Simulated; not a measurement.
in.yaml

```yaml
crystal:
  periodic: [false, false, false]
  atoms:
    - {symbol: P, position_ang: [0.000000, -0.037221, -0.008320]}
    - {symbol: H, position_ang: [0.000000, 0.496749, -0.975740]}
    - {symbol: H, position_ang: [0.000000, 0.647044, 1.231398]}
basis:
  gaussian: {orbitals: cc-pVDZ}
total_charge: 1
magnetization: {spin_polarized: false, initial_magnetization: 2}
correlation: {active_space: {window: {electrons: 4, orbitals: 3}, states: [{multiplicity: 3, weights: [1, 1, 1, 1]}], root: 0}}
scf: {lower_state_search: light}
output: {forces: true}
```

```sh
$ dft run in.yaml --threads 1 --pin off --events-out ev --progress --plain --max-ram 2393MiB
```

Log:

```
501 factors; integrals over basis functions are off by at most 2.5e-7 eV
mean field evaluation 1: about -9291.0401 eV, gradient 8.3e0 eV
mean field evaluation 2: about -9291.0416 eV, gradient 8.3e0 eV
mean field evaluation 4: about -9291.5942 eV, gradient 5.5e-1 eV
mean field evaluation 8: about -9291.5989 eV, gradient 4.4e-4 eV
mean field -9291.59888711 eV, -341.4599610295 hartree, gradient 3.0e-6 eV, S^2 2.000000; 0 other end points of the search recorded, 0 dependent functions left out
reference -9291.59888711 eV, -341.4599610295 hartree; 9, 7 occupied and 19, 21 virtual orbitals, 501 factors
Error: 4 states are sought, and the space of determinants holds 3 states of this symmetry and spin
```

The run gave no result to rely on (stopped by an error).

Ran on 1 thread of Arm Neoverse V2, shared host: 0.15 s wall, 0.06 GiB peak host memory.
